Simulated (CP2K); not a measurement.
# AlCl (SMILES [Al][Cl]): PBE/aug-cc-pVTZ, part 2 of 2

CP2K 2026.2. Earlier steps stand in the parts before.

## (3) The distorted shape at the same level

mol.inp

```
&global
 project_name mol
 run_type ENERGY
 print_level MEDIUM
&end global

&force_eval
 method Quickstep
 &dft
  basis_set_file_name ./aug_cc_pvtz.basis
  potential_file_name POTENTIAL
  charge 0
  multiplicity 1
  &qs
   method GAPW
   eps_default 1.0E-10
  &end qs
  &mgrid
   cutoff 280
   rel_cutoff 50
   ngrids 4
  &end mgrid
  &poisson
   periodic NONE
   poisson_solver MULTIPOLE
  &end poisson
  ! self-consistent field
  &scf
   scf_guess ATOMIC
   eps_scf 1.0E-07
   max_scf 100
   added_mos 10
   &diagonalization
    algorithm STANDARD
   &end diagonalization
   &mixing
    method DIRECT_P_MIXING
    alpha 0.4
   &end mixing
  &end scf
  &xc
   &xc_functional
    &gga_x_pbe
    &end gga_x_pbe
    &gga_c_pbe
    &end gga_c_pbe
   &end xc_functional
  &end xc
  &print
   &moments
    periodic F
    reference COM
    max_moment 1
   &end moments
   &mo ON
    energies T
    occupation_numbers T
    ndigits 6
    &each
     qs_scf 0
    &end each
    add_last NUMERIC
   &end mo
   &lowdin ON
   &end lowdin
   &hirshfeld OFF
   &end hirshfeld
   &mo_molden ON
    ndigits 8
   &end mo_molden
  &end print
 &end dft
 &subsys
  &cell
   abc [angstrom] 8.6 8.6 11.8
   periodic NONE
  &end cell
  &coord
   Al     0.000000     0.000000    -1.065087
   Cl     0.000000     0.000000     2.130113
  &end coord
  &topology
   &center_coordinates
   &end center_coordinates
  &end topology
  &kind Al
   basis_set aug-cc-pVTZ
   potential ALL
   lebedev_grid 194
   radial_grid 100
  &end kind
  &kind Cl
   basis_set aug-cc-pVTZ
   potential ALL
   lebedev_grid 194
   radial_grid 100
  &end kind
 &end subsys
&end force_eval
```

Command:

```console
$ OMP_NUM_THREADS=1 cp2k.psmp -i mol.inp -o mol.out
```

Log:

```text
CP2K| version string:                                       CP2K version 2026.2
 CP2K| Input file name                                                   mol.inp

 GLOBAL| Basis set file name                                 ./aug_cc_pvtz.basis
 GLOBAL| Potential file name                                           POTENTIAL
 GLOBAL| Coordinate file name                                      __STD_INPUT__
 GLOBAL| Method name                                                        CP2K
 GLOBAL| Project name                                                        mol
 GLOBAL| Run type                                                         ENERGY
 GLOBAL| FFT library                                                       FFTW3
 GLOBAL| Diagonalization library                                       ScaLAPACK
 GLOBAL| Global print level                                               MEDIUM
 GLOBAL| Total number of message passing processes                             1
 GLOBAL| Number of threads for this process                                    1
 GLOBAL| CPU model name                                                  UNKNOWN

 CELL| Volume [angstrom^3]:                                           872.728000
 CELL| Vector a [angstrom]:       8.600     0.000     0.000   |a| =     8.600000
 CELL| Vector b [angstrom]:       0.000     8.600     0.000   |b| =     8.600000
 CELL| Vector c [angstrom]:       0.000     0.000    11.800   |c| =    11.800000
 CELL| Angle (b,c), alpha [degree]:                                    90.000000
 CELL| Angle (a,c), beta  [degree]:                                    90.000000
 CELL| Angle (a,b), gamma [degree]:                                    90.000000
 CELL| Numerically orthorhombic:                                             YES
 CELL| Periodicity                                                          NONE

 GENERATE|  Preliminary Number of Bonds generated:                             0
 GENERATE|  Achieved consistency in connectivity generation.

 PW_GRID| Information for grid number                                          1
 PW_GRID| Cutoff [a.u.]                                                     22.9
 PW_GRID| spherical cutoff:                                                   NO
 PW_GRID|   Bounds   1              0      49                Points:          50
 PW_GRID|   Bounds   2              0      49                Points:          50
 PW_GRID|   Bounds   3              0      49                Points:          50
 PW_GRID| Volume element (a.u.^3)  0.4712E-01     Volume (a.u.^3)      5889.4605
 PW_GRID| Grid span                                                    HALFSPACE

 DFT| Spin restricted Kohn-Sham (RKS) calculation                            RKS
 DFT| Multiplicity                                                             1
 DFT| Number of spin states                                                    1
 DFT| Charge                                                                   0
 DFT| Self-interaction correction (SIC)                                       NO
 DFT| Cutoffs: density                                              1.000000E-10
 DFT|          gradient                                             1.000000E-10
 DFT|          tau                                                  1.000000E-10
 DFT|          cutoff_smoothing_range                               0.000000E+00
 DFT| XC density smoothing                                                  NONE
 DFT| XC derivatives                                                          PW

 FUNCTIONAL| GGA_X_PBE:
 FUNCTIONAL| {scale=1.000, spin-unpolarized}
 FUNCTIONAL| GGA_C_PBE:
 FUNCTIONAL| {scale=1.000, spin-unpolarized}

 QS| Method:                                                                GAPW
 QS| Density plane wave grid type                        NON-SPHERICAL FULLSPACE
 QS| Number of grid levels:                                                    4
 QS| Density cutoff [a.u.]:                                                140.0
 QS| Multi grid cutoff [a.u.]: 1) grid level                               140.0
 QS|                           2) grid level                                46.7
 QS|                           3) grid level                                15.6
 QS|                           4) grid level                                 5.2
 QS| Grid level progression factor:                                          3.0
 QS| Relative density cutoff [a.u.]:                                        25.0
 QS| Interaction thresholds: eps_pgf_orb:                                1.0E-05
 QS|                         eps_filter_matrix:                          0.0E+00
 QS|                         eps_core_charge:                            1.0E-12
 QS|                         eps_rho_gspace:                             1.0E-10
 QS|                         eps_rho_rspace:                             1.0E-10
 QS|                         eps_gvg_rspace:                             1.0E-05
 QS|                         eps_ppl:                                    1.0E-02
 QS|                         eps_ppnl:                                   1.0E-07
 QS| GAPW|      One center basis from orbital basis primitives
 QS| GAPW|                   eps_fit:                                    1.0E-04
 QS| GAPW|                   eps_iso:                                    1.0E-12
 QS| GAPW|                   eps_svd:                                    1.0E-08
 QS| GAPW|                   eps_cpc:                                    1.0E-10
 QS| GAPW|   atom-r-grid: quadrature:                                     GC_LOG
 QS| GAPW|      atom-s-grid:  max l :                                          6
[... 143 lines left out ...]
  Step     Update method      Time    Convergence         Total energy    Change
[... 1 line left out ...]
  Decoupling Energy:                                               0.0000600176
[... 1 line left out ...]
  Decoupling Energy:                                               0.0006244349
[... 1 line left out ...]
  Decoupling Energy:                                               0.0007686627
[... 1 line left out ...]
  Decoupling Energy:                                               0.0009072370
[... 1 line left out ...]
  Decoupling Energy:                                               0.0009234598
[... 1 line left out ...]
  Decoupling Energy:                                               0.0009761942
[... 1 line left out ...]
  Decoupling Energy:                                               0.0009650591
[... 1 line left out ...]
  Decoupling Energy:                                               0.0009953165
[... 1 line left out ...]
  Decoupling Energy:                                               0.0009854850
[... 1 line left out ...]
  Decoupling Energy:                                               0.0009951296
[... 1 line left out ...]
  Decoupling Energy:                                               0.0009917041
[... 1 line left out ...]
  Decoupling Energy:                                               0.0009917888
[... 1 line left out ...]
  Decoupling Energy:                                               0.0009917740
[... 1 line left out ...]
  Decoupling Energy:                                               0.0009917725
[... 1 line left out ...]
  Decoupling Energy:                                               0.0009917724
[... 1 line left out ...]
  Decoupling Energy:                                               0.0009917735
[... 1 line left out ...]
  Decoupling Energy:                                               0.0009917746
[... 1 line left out ...]
  Decoupling Energy:                                               0.0009917734
[... 2 lines left out ...]
  *** SCF run converged in    18 steps ***

  Electronic density on regular grids:        -15.5303875556       14.4696124444
  Core density on regular grids:               30.0000000000        0.0000000000
  Hard and soft densities (Lebedev):          -30.9998302786      -16.5302178842
  Total Rho_soft + Rho1_hard - Rho1_soft      -29.9999999499
  Total charge density (r-space):               0.0000000501
  Total Rho_soft + Rho0_soft (g-space):        -0.0000000919

  Overlap energy of the core charge distribution:               0.00000000000000
  Self energy of the core charge distribution:               -304.78469264067684
  Core Hamiltonian energy:                                   -398.80088913028021
  Hartree energy:                                              48.20906788201634
  Exchange-correlation energy:                                 -7.86151993573876

  GAPW| Exc from hard and soft atomic rho1:                   -38.54951036035098
  GAPW| local Eh = 1 center integrals:                         -0.53101641425493

  Total energy:                                              -702.31856059928543

 MO| EIGENVALUES AND OCCUPATION NUMBERS
 MO|
 MO|  Index      Eigenvalue [a.u.]        Eigenvalue [eV]             Occupation
 MO|      1            -100.611353           -2737.774152               2.000000
 MO|      2             -55.512934           -1510.583758               2.000000
 MO|      3              -9.092681            -247.424428               2.000000
[... 21 lines of this table left out ...]
 MO|     25               0.045755               1.245068               0.000000
 MO| Sum:                                                              30.000000
 MO| E(Fermi):           -0.202896 a.u.         -5.521072 eV
 MO| Band gap:            0.066978 a.u.          1.822562 eV

 !-----------------------------------------------------------------------------!
                     Mulliken Population Analysis

 #  Atom  Element  Kind  Atomic population                           Net charge
       1     Al       1         12.401296                              0.598704
       2     Cl       2         17.598704                             -0.598704
 # Total charge                             30.000000                 -0.000000

 !-----------------------------------------------------------------------------!

 LOWDIN POPULATION ANALYSIS

 #  Atom  Element  Kind  Atomic population                           Net charge
       1     Al       1         12.573702                              0.426298
       2     Cl       2         17.426298                             -0.426298
 # Total charge                             30.000000                 -0.000000

 ELECTRIC/MAGNETIC MOMENTS
  Reference Point [Bohr]              8.12582237      8.12582237     11.55902229
  Charges
    Electronic=    -30.00000000    Core=    30.00000000    Total=    -0.00000000
  Dipoles are based on the traditional operator.
  Dipole moment [Debye]
    X=  0.6094969E-09 Y=  0.6094792E-09 Z= -0.7848257E+01  Total=      7.8482571

 ENERGY| Total FORCE_EVAL ( QS ) energy [hartree]           -702.318560599285433

 MEMORY| Estimated peak process memory [MiB]                                 531

 -------------------------------------------------------------------------------
 ----                             MULTIGRID INFO                            ----
 -------------------------------------------------------------------------------
 count for grid        1:         208540          cutoff [a.u.]          140.00
 count for grid        2:          11837          cutoff [a.u.]           46.67
 count for grid        3:           8998          cutoff [a.u.]           15.56
 count for grid        4:           2699          cutoff [a.u.]            5.19
 total gridlevel count  :         232074

 -------------------------------------------------------------------------------
 -                                                                             -
 -                                T I M I N G                                  -
 -                                                                             -
 -------------------------------------------------------------------------------
 SUBROUTINE                       CALLS  ASD         SELF TIME        TOTAL TIME
                                MAXIMUM       AVERAGE  MAXIMUM  AVERAGE  MAXIMUM
 CP2K                                 1  1.0    0.014    0.014   19.173   19.173
 qs_energies                          1  2.0    0.000    0.000   18.851   18.851
 scf_env_do_scf                       1  3.0    0.000    0.000   18.689   18.689
 scf_env_do_scf_inner_loop           18  4.0    0.001    0.001   18.689   18.689
 qs_ks_update_qs_env                 18  5.0    0.000    0.000   16.974   16.974
 rebuild_ks_matrix                   18  6.0    0.000    0.000   16.973   16.973
 qs_ks_build_kohn_sham_matrix        18  7.0    0.003    0.003   16.973   16.973
 qs_vxc_create                       18  8.0    0.000    0.000    8.288    8.288
 xc_vxc_pw_create                    18  9.0    0.082    0.082    8.288    8.288
 fft_wrap_pw1pw2                    329 10.3    0.005    0.005    6.373    6.373
 fft_wrap_pw1pw2_140                218 11.7    0.043    0.043    6.160    6.160
 xc_rho_set_and_dset_create          18 10.0    0.059    0.059    5.753    5.753
 calculate_vxc_atom                  18  8.0    0.324    0.324    4.942    4.942
 xc_functional_eval                 180 10.2    0.001    0.001    4.650    4.650
 libxc_lda_eval                     180 11.2    4.647    4.647    4.649    4.649
 -------------------------------------------------------------------------------

 -------------------------------------------------------------------------------
```

It took 20 s on 1 thread of Arm Neoverse V1, shared host; peak memory 0.52 GiB.

## (4) Results

What follows sums up all 2 parts.

At PBE/aug-cc-pVTZ:

```
                                                           quantity          value
                                          first shape: total energy  -702.38683 Eh
                                         first shape: dipole moment         1.41 D
                                           first shape: HOMO energy       -5.97 eV
                                           first shape: LUMO energy       -2.30 eV
                                         first shape: HOMO–LUMO gap        3.67 eV
                                      distorted shape: total energy  -702.31856 Eh
                                     distorted shape: dipole moment         7.85 D
                                       distorted shape: HOMO energy       -5.52 eV
                                       distorted shape: LUMO energy       -3.70 eV
                                     distorted shape: HOMO–LUMO gap        1.82 eV
energy change with the Al1–Cl2 bond stretched from 2.130 to 3.195 Å       1.858 eV
```

In words: With the Al1–Cl2 bond stretched from 2.130 to 3.195 Å the energy rises by 1.86 eV (179 kJ/mol). The first shape isn't relaxed at this level, so the change isn't measured from a minimum.
